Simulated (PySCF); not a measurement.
**One shape, several levels: doublet [C5H8]+**

Aim: a comparison of 6 runs (U-r2SCAN/6-31G*, UB2PLYP/6-31G*, UBHLYP/6-31G*, UBLYP/6-31G*, UM06-2X/6-31G*, USCS-MP2/6-31G*) of doublet [C5H8]+. 

The results are computed with PySCF 2.14.0.

2 further runs of the same task are left out: 2 set aside as unsound or not needed. Runs told in other sessions of the task aren't counted.

**1. Starting point**

The species is [C5H8]+ (13 atoms), meant as a doublet with charge +1. As SMILES of the parent species, `C=C/C=C\C`. Geometry: relaxed at GFN2-xTB. This is one conformer, not always the lowest. That shape belongs to the parent species and isn't relaxed for this state.

Bond lengths: C1–C2 1.329 Å, C2–C3 1.446 Å, C3–C4 1.334 Å, C4–C5 1.497 Å, C1–H6 1.078 Å, C1–H7 1.077 Å, C2–H8 1.081 Å, C3–H9 1.083 Å, C4–H10 1.082 Å, C5–H11 1.087 Å, C5–H12 1.090 Å, C5–H13 1.090 Å. Some angles: C1–C2–C3 123.3°, C2–C3–C4 125.3°, C3–C4–C5 125.4°, C1–C2–H8 119.8°, C3–C2–H8 116.9°, C2–C1–H6 121.5°, C2–C1–H7 122.1°, C2–C3–H9 115.5°, C4–C3–H9 119.2°, C3–C4–H10 118.7°.

**2. The energy at U-r2SCAN/6-31G(d) (spherical functions) (run 1)**

job.py reads:

```python
from pyscf import gto, dft

molecule = gto.M(
    atom='''
C     -0.052630     1.206930    -2.120810
C      0.193450     0.555150    -0.988710
C     -0.846290     0.078050    -0.104550
C     -0.643410    -0.576060     1.040590
C      0.694560    -0.930860     1.610250
H     -1.059680     1.417030    -2.443220
H      0.737330     1.555830    -2.763670
H      1.214730     0.360270    -0.691550
H     -1.860250     0.281250    -0.424610
H     -1.501670    -0.885630     1.621460
H      0.582560    -1.475440     2.544040
H      1.282130    -0.033670     1.805000
H      1.259170    -1.552860     0.915790
''',
    charge=1,
    max_memory=1860,
    spin=1,
    basis='6-31g*',
    verbose=3,
)

myscf = dft.UKS(molecule, xc='r2scan')
myscf.grids.level = 5
myscf.conv_tol = 1e-10
myscf.kernel()
if not myscf.converged:
    myscf = myscf.newton().run(myscf.mo_coeff, myscf.mo_occ)

e_final = myscf.e_tot
print(f'total energy: {e_final:.8f} hartree')
```

On the command line:

```bash
$ OMP_NUM_THREADS=1 python job.py
```

The log of the run:

```text
converged SCF energy = -194.864809527693  <S^2> = 0.7685997  2S+1 = 2.018514
total energy: -194.86480953 hartree
```

It took 3.3 min on 1 thread of Arm Neoverse N1, shared host; peak memory 0.51 GiB.

**3. The energy at UB2PLYP/6-31G(d) (spherical functions) (run 2)**

job.py reads:

```python
from pyscf import gto, dft, mp

mol = gto.Mole()
mol.atom = '''
C       -0.052630       1.206930      -2.120810
C        0.193450       0.555150      -0.988710
C       -0.846290       0.078050      -0.104550
C       -0.643410      -0.576060       1.040590
C        0.694560      -0.930860       1.610250
H       -1.059680       1.417030      -2.443220
H        0.737330       1.555830      -2.763670
H        1.214730       0.360270      -0.691550
H       -1.860250       0.281250      -0.424610
H       -1.501670      -0.885630       1.621460
H        0.582560      -1.475440       2.544040
H        1.282130      -0.033670       1.805000
H        1.259170      -1.552860       0.915790
'''
mol.charge = 1
mol.max_memory = 1860
mol.verbose = 3
mol.basis = '6-31g*'
mol.spin = 1
mol.build()

mf = dft.UKS(mol, xc='0.53*HF + 0.47*B88, 0.73*LYP')
mf.grids.level = 5
mf.conv_tol = 1e-10
mf.kernel()
if not mf.converged:
    mf = mf.newton().run(mf.mo_coeff, mf.mo_occ)

pt = mp.MP2(mf, frozen=5).run()
e_tot = mf.e_tot + 0.27 * pt.e_corr
print('PT2 part  %.8f' % (0.27 * pt.e_corr))
print('E(%s) = %.9f' % ('B2PLYP', e_tot))
```

On the command line:

```bash
$ OMP_NUM_THREADS=1 python job.py
```

The log of the run:

```text
WARN: HOMO -0.250565838312496 >= LUMO -0.250565838312498

converged SCF energy = -194.553098507652  <S^2> = 0.793089  2S+1 = 2.0426346
E(UMP2) = -195.275013905226  E_corr = -0.72191539757384
E(SCS-UMP2) = -195.266875073758  E_corr = -0.713776566105409
PT2 part  -0.19491716
E(B2PLYP) = -194.748015665
```

Run time: 90 s. Hardware: 1 thread of Arm Neoverse N1, shared host; peak memory 0.46 GiB.

Run 3 isn't shown in full; the table further down has it.

**4. A single-point energy at UBLYP/6-31G(d) (spherical functions) (run 4)**

input.py reads:

```python
from pyscf import gto, dft

molecule = gto.Mole()
molecule.atom = '''
C     -0.052630     1.206930    -2.120810
C      0.193450     0.555150    -0.988710
C     -0.846290     0.078050    -0.104550
C     -0.643410    -0.576060     1.040590
C      0.694560    -0.930860     1.610250
H     -1.059680     1.417030    -2.443220
H      0.737330     1.555830    -2.763670
H      1.214730     0.360270    -0.691550
H     -1.860250     0.281250    -0.424610
H     -1.501670    -0.885630     1.621460
H      0.582560    -1.475440     2.544040
H      1.282130    -0.033670     1.805000
H      1.259170    -1.552860     0.915790
'''
molecule.spin = 1
molecule.basis = '6-31g*'
molecule.max_memory = 1860
molecule.charge = 1
molecule.verbose = 3
molecule.build()

mf = dft.UKS(molecule)
mf.xc = 'blyp'
mf.conv_tol = 1e-10
mf.grids.level = 5
mf.kernel()
if not mf.converged:
    mf = mf.newton().run(mf.mo_coeff, mf.mo_occ)

e_tot = mf.e_tot
print(f'total energy: {e_tot:.8f} hartree')
```

On the command line:

```bash
$ OMP_NUM_THREADS=1 python input.py
```

The log of the run:

```text
converged SCF energy = -194.889965079408  <S^2> = 0.75443751  2S+1 = 2.0044326
total energy: -194.88996508 hartree
```

Run time: 78 s. Hardware: 1 thread of Arm Neoverse N1, shared host; peak memory 0.46 GiB.

Run 5 isn't shown in full; the table further down has it.

**5. The energy at USCS-MP2/6-31G(d) (spherical functions) (run 6)**

job.py reads:

```python
from pyscf import gto, scf, mp

molecule = gto.M(
    atom='''
C     -0.099456     2.280767    -4.007750
C      0.365568     1.049081    -1.868391
C     -1.599256     0.147493    -0.197571
C     -1.215869    -1.088596     1.966430
C      1.312528    -1.759070     3.042931
H     -2.002505     2.677799    -4.617017
H      1.393352     2.940093    -5.222579
H      2.295507     0.680812    -1.306840
H     -3.515363     0.531485    -0.802397
H     -2.837745    -1.673598     3.064115
H      1.100879    -2.788178     4.807539
H      2.422875    -0.063627     3.410956
H      2.379486    -2.934480     1.730592
''',
    charge=1,
    spin=1,
    basis='6-31g*',
    verbose=4,
    unit='bohr',
    max_memory=1860,
)

mf = scf.UHF(molecule)
mf.conv_tol = 1e-10
mf.kernel()
if not mf.converged:
    mf = mf.newton().run(mf.mo_coeff, mf.mo_occ)

pt = mp.MP2(mf, frozen=5).run()
e_tot = mf.e_tot + 1.2 * pt.e_corr_os + pt.e_corr_ss / 3
print(f'total energy: {e_tot:.8f} hartree')
```

On the command line:

```bash
$ OMP_NUM_THREADS=1 python job.py
```

The log of the run:

```text
PySCF version 2.14.0

[... 125 lines left out ...]
converged SCF energy = -193.692071455796  <S^2> = 0.87465854  2S+1 = 2.1209984
[... 1 line left out ...]
******** <class 'pyscf.mp.ump2.UMP2'> ********
nocc = (np.int64(14), np.int64(13)), nmo = (81, 81)
frozen orbitals 5
E(UMP2) = -194.272203891206  E_corr = -0.5801324354099
E(SCS-UMP2) = -194.266477566881  E_corr = -0.574406111085287
E_corr(same-spin) = -0.140484013161454
E_corr(oppo-spin) = -0.439648422248447
total energy: -194.26647757 hartree
```

Wall time 5.4 s (1 thread of Arm Neoverse N1, shared host); peak memory 0.21 GiB.

**6. Overview of the runs**

```tsv
run	level	frozen core orbitals	integration grid	energy (Eh)	HOMO energy (eV)	LUMO energy (eV)	⟨S²⟩	wall time
1	U-r2SCAN/6-31G* (spherical functions)	–	5	-194.864810	-12.55	-10.96	0.769	3.3 min
2	UB2PLYP/6-31G* (spherical functions)	5	5	-194.748016	-14.20	-8.75	0.793	90 s
3	UBHLYP/6-31G* (spherical functions)	–	5	-194.873953	-14.24	-9.16	0.786	83 s
4	UBLYP/6-31G* (spherical functions)	–	5	-194.889965	-11.91	-11.05	0.754	78 s
5	UM06-2X/6-31G* (spherical functions)	–	5	-194.884725	-14.34	-9.38	0.781	3.1 min
6	USCS-MP2/6-31G* (spherical functions)	5	–	-194.266478	-16.03	-5.99	0.875	5.4 s
```

**7. Summary of results**

| quantity | value |
| --- | --- |
| run 6: total energy | -194.26648 Eh |
| run 6: HOMO energy (Hartree–Fock orbitals) (highest over α and β) | -16.03 eV |
| run 6: LUMO energy (Hartree–Fock orbitals) (lowest over α and β) | -5.99 eV |
| run 6: correlation energy (5 core orbitals frozen) | -574.4 mEh |
| run 6: ⟨S²⟩ of the reference determinant | 0.875 |

In words: Totals of different functionals can't be ranked against each other. Spin contamination of the reference: run 6 ⟨S²⟩ = 0.87. All runs together took 11 min, the longest 3.3 min.
